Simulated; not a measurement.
in.yaml

```yaml
crystal:
  periodic: [false, false, false]
  atoms:
    - {symbol: Ge, position_ang: [0.129459, 0.000000, 0.250650]}
    - {symbol: B, position_ang: [-0.846007, 0.000000, -1.452608]}
    - {symbol: H, position_ang: [-0.255677, 0.000000, -2.483383]}
basis:
  gaussian: {orbitals: 6-31G}
correlation: {method: sc_nevpt2, electrons: outside_noble_gas, active_space: {window: {electrons: 2, orbitals: 2}, places: [1, 2]}}
accuracy: high
```

```sh
$ dft run in.yaml --threads 1 --pin off --events-out ev --progress --plain --max-ram 2393MiB
```

(1) What does the program do with this input?

Answers

(1) Refused. The input was made wrong on purpose (two definitions of the active space), so the run isn't a sound calculation of what was asked.
```
Error: invalid value for `correlation.active_space`: name one of window, places and ras
```

Time and hardware: the calculation behind this (3 atoms in its input) lasted 0.03 s of wall time on one thread of Intel Xeon Platinum 8259CL. The host was shared, and the program was a development build.
